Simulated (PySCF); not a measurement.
# CF (SMILES [C]F) at USCS-MP2/cc-pVTZ

Aim: the vertical ionisation energy of CF at USCS-MP2/cc-pVTZ, from 2 runs. 

Program for the calculation: PySCF 2.14.0.

4 further runs of the same task are left out: 4 set aside as unsound or not needed. Runs told in other sessions of the task aren't counted.

## Step 1: The molecule

CF has 2 atoms, charge 0, and is taken as a doublet. SMILES: `[C]F`. Geometry: relaxed at GFN2-xTB.

Bond lengths: C1–F2 1.274 Å.

## Step 2: A single-point energy at USCS-MP2/cc-pVTZ

Input file geometry.xyz:

```xyz
2
CF
C      0.000000     0.000000     0.000000
F      0.000000     0.000000     1.274400
```

Input file run.py:

```python
from pyscf import gto, scf, mp

mol = gto.Mole()
mol.atom = 'geometry.xyz'
mol.max_memory = 1860
mol.basis = 'cc-pvtz'
mol.verbose = 4
mol.spin = 1
mol.build()

mf = scf.UHF(mol)
mf.conv_tol = 1e-10
mf.kernel()
if not mf.converged:
    mf = mf.newton().run(mf.mo_coeff, mf.mo_occ)

pt = mp.MP2(mf, frozen=2).run()
e_tot = mf.e_tot + 1.2 * pt.e_corr_os + pt.e_corr_ss / 3
print('Final energy', e_tot)
```

Run with:

```
OMP_NUM_THREADS=1 python run.py
```

Log:

```text
PySCF version 2.14.0

[INPUT] num. atoms = 2
[INPUT] num. electrons = 15
[INPUT] charge = 0
[INPUT] spin (= nelec alpha-beta = 2S) = 1
[INPUT] symmetry False subgroup None
[INPUT] Mole.unit = angstrom
[INPUT] Symbol           X                Y                Z      unit          X                Y                Z       unit  Magmom
[INPUT]  1 C      0.000000000000   0.000000000000   0.000000000000 AA    0.000000000000   0.000000000000   0.000000000000 Bohr   0.0
[INPUT]  2 F      0.000000000000   0.000000000000   1.274400000000 AA    0.000000000000   0.000000000000   2.408266973146 Bohr   0.0

nuclear repulsion = 22.4227631745763
number of shells = 18
number of NR pGTOs = 84
number of NR cGTOs = 60
basis = cc-pvtz
ecp = {}

******** <class 'pyscf.scf.uhf.UHF'> ********
method = UHF
initial guess = minao
damping factor = 0
level_shift factor = 0
DIIS = <class 'pyscf.scf.diis.CDIIS'>
diis_start_cycle = 1
diis_space = 8
diis_damp = 0
SCF conv_tol = 1e-10
SCF conv_tol_grad = None
SCF max_cycles = 50
direct_scf = True
direct_scf_tol = 1e-13
number electrons alpha = 8  beta = 7
Set gradient conv threshold to 1e-05
init E= -137.175323346354

[... the frontier-level lines of each cycle are left out ...]


cycle= 1 E= -137.16414040782  delta_E= 0.0112  |g|= 0.331  |ddm|= 0.919
cycle= 2 E= -137.211480029567  delta_E= -0.0473  |g|= 0.181  |ddm|= 0.329
cycle= 3 E= -137.222511421501  delta_E= -0.011  |g|= 0.0514  |ddm|= 0.0823
cycle= 4 E= -137.224281320897  delta_E= -0.00177  |g|= 0.0183  |ddm|= 0.0476
cycle= 5 E= -137.224799543919  delta_E= -0.000518  |g|= 0.00501  |ddm|= 0.0376
cycle= 6 E= -137.224841390403  delta_E= -4.18e-05  |g|= 0.00133  |ddm|= 0.0108
cycle= 7 E= -137.224844016918  delta_E= -2.63e-06  |g|= 0.000393  |ddm|= 0.00255
cycle= 8 E= -137.224844251451  delta_E= -2.35e-07  |g|= 0.000163  |ddm|= 0.00051
cycle= 9 E= -137.224844302092  delta_E= -5.06e-08  |g|= 5.14e-05  |ddm|= 0.000242
cycle= 10 E= -137.224844307157  delta_E= -5.06e-09  |g|= 1.55e-05  |ddm|= 8.73e-05
cycle= 11 E= -137.224844307563  delta_E= -4.06e-10  |g|= 4.44e-06  |ddm|= 2.49e-05
cycle= 12 E= -137.22484430759  delta_E= -2.74e-11  |g|= 1.86e-06  |ddm|= 5.53e-06
Extra cycle  E= -137.224844307593  delta_E= -3.04e-12  |g|= 1.16e-06  |ddm|= 1.69e-06
converged SCF energy = -137.224844307593  <S^2> = 0.76194679  2S+1 = 2.0119113

******** <class 'pyscf.mp.ump2.UMP2'> ********
nocc = (np.int64(6), np.int64(5)), nmo = (58, 58)
frozen orbitals 2
E(UMP2) = -137.577138837269  E_corr = -0.352294529675342
E(SCS-UMP2) = -137.570493824254  E_corr = -0.345649516661149
E_corr(same-spin) = -0.0889660603260699
E_corr(oppo-spin) = -0.263328469349272
Final energy -137.5704938242544
```

It took 1.2 s on 1 thread of Arm Neoverse V1, shared host; peak memory 0.13 GiB.

## Step 3: The singlet cation, same level

Input file run.py:

```python
from pyscf import gto, scf, mp

mol = gto.Mole()
mol.atom = '''
C      0.000000     0.000000     0.000000
F      0.000000     0.000000     2.408267
'''
mol.basis = 'cc-pvtz'
mol.charge = 1
mol.unit = 'bohr'
mol.verbose = 4
mol.max_memory = 1860
mol.build()

mf = scf.RHF(mol)
mf.conv_tol = 1e-10
mf.kernel()
if not mf.converged:
    mf = mf.newton().run(mf.mo_coeff, mf.mo_occ)

pt = mp.MP2(mf, frozen=2).run()
e_tot = mf.e_tot + 1.2 * pt.e_corr_os + pt.e_corr_ss / 3
print('E = %.10f Eh' % e_tot)
```

Run with:

```
OMP_NUM_THREADS=1 python run.py
```

Log:

```text
PySCF version 2.14.0

[INPUT] num. atoms = 2
[INPUT] num. electrons = 14
[INPUT] charge = 1
[INPUT] spin (= nelec alpha-beta = 2S) = 0
[INPUT] symmetry False subgroup None
[INPUT] Mole.unit = bohr
[INPUT] Symbol           X                Y                Z      unit          X                Y                Z       unit  Magmom
[INPUT]  1 C      0.000000000000   0.000000000000   0.000000000000 AA    0.000000000000   0.000000000000   0.000000000000 Bohr   0.0
[INPUT]  2 F      0.000000000000   0.000000000000   1.274400014211 AA    0.000000000000   0.000000000000   2.408267000000 Bohr   0.0

nuclear repulsion = 22.4227629245428
number of shells = 18
number of NR pGTOs = 84
number of NR cGTOs = 60
basis = cc-pvtz
ecp = {}

******** <class 'pyscf.scf.hf.RHF'> ********
method = RHF
initial guess = minao
damping factor = 0
level_shift factor = 0
DIIS = <class 'pyscf.scf.diis.CDIIS'>
diis_start_cycle = 1
diis_space = 8
diis_damp = 0
SCF conv_tol = 1e-10
SCF conv_tol_grad = None
SCF max_cycles = 50
direct_scf = True
direct_scf_tol = 1e-13
Set gradient conv threshold to 1e-05
Initial guess from minao.
init E= -137.175323313357
  HOMO = -0.424145411018186  LUMO = -0.00431010009304016  gap/eV = 11.42430
cycle= 1 E= -136.763495423919  delta_E= 0.412  |g|= 0.641  |ddm|= 1.07
  HOMO = -1.06972494652597  LUMO = -0.423949236876211  gap/eV = 17.57245
cycle= 2 E= -136.849254207043  delta_E= -0.0858  |g|= 0.375  |ddm|= 0.69
  HOMO = -1.00595812586296  LUMO = -0.336336607034754  gap/eV = 18.22133
cycle= 3 E= -136.870652735169  delta_E= -0.0214  |g|= 0.117  |ddm|= 0.153
  HOMO = -0.987378067334729  LUMO = -0.311948627513273  gap/eV = 18.37937
cycle= 4 E= -136.872517339211  delta_E= -0.00186  |g|= 0.0189  |ddm|= 0.0485
  HOMO = -0.985882118449757  LUMO = -0.308361581554258  gap/eV = 18.43627
cycle= 5 E= -136.872693228215  delta_E= -0.000176  |g|= 0.00605  |ddm|= 0.0233
  HOMO = -0.986398901803485  LUMO = -0.309095511035186  gap/eV = 18.43036
cycle= 6 E= -136.872717747029  delta_E= -2.45e-05  |g|= 0.00157  |ddm|= 0.00744
  HOMO = -0.986320254057842  LUMO = -0.309111751689544  gap/eV = 18.42778
cycle= 7 E= -136.872719470316  delta_E= -1.72e-06  |g|= 0.000272  |ddm|= 0.00211
  HOMO = -0.986275185227386  LUMO = -0.309104707050053  gap/eV = 18.42675
cycle= 8 E= -136.872719501842  delta_E= -3.15e-08  |g|= 1.56e-05  |ddm|= 0.000286
  HOMO = -0.986272745356318  LUMO = -0.309102811857476  gap/eV = 18.42673
cycle= 9 E= -136.872719501908  delta_E= -6.59e-11  |g|= 1.93e-06  |ddm|= 1.7e-05
  HOMO = -0.98627292387269  LUMO = -0.309102753727863  gap/eV = 18.42674
Extra cycle  E= -136.872719501909  delta_E= -1.31e-12  |g|= 7.85e-07  |ddm|= 2.2e-06
converged SCF energy = -136.872719501909

******** <class 'pyscf.mp.mp2.RMP2'> ********
nocc = 5, nmo = 58
frozen orbitals 2
E(RMP2) = -137.232358733327  E_corr = -0.359639231418069
E(SCS-RMP2) = -137.22662215562  E_corr = -0.353902653710599
E_corr(same-spin) = -0.0896127969127892
E_corr(oppo-spin) = -0.27002643450528
E = -137.2266221556 Eh
```

Run time: 1.1 s. Hardware: 1 thread of Arm Neoverse V1, shared host; peak memory 0.13 GiB.

## Step 4: Outcome

At USCS-MP2/cc-pVTZ, 2 core orbitals frozen:

```
                                                              quantity          value
                                              doublet CF: total energy  -137.57049 Eh
                      doublet CF: dipole moment (Hartree–Fock density)         0.41 D
doublet CF: HOMO energy (Hartree–Fock orbitals) (highest over α and β)      -10.84 eV
 doublet CF: LUMO energy (Hartree–Fock orbitals) (lowest over α and β)        1.94 eV
               doublet CF: correlation energy (2 core orbitals frozen)     -345.6 mEh
                         doublet CF: ⟨S²⟩ of the reference determinant          0.762
                                          singlet cation: total energy  -137.22662 Eh
                   singlet cation: HOMO energy (Hartree–Fock orbitals)      -26.84 eV
                   singlet cation: LUMO energy (Hartree–Fock orbitals)       -8.41 eV
                 singlet cation: HOMO–LUMO gap (Hartree–Fock orbitals)       18.43 eV
           singlet cation: correlation energy (2 core orbitals frozen)     -353.9 mEh
                    vertical ionisation energy (to the singlet cation)       9.357 eV
```

**Reading.** The vertical ionisation energy comes to 9.36 eV (903 kJ/mol).
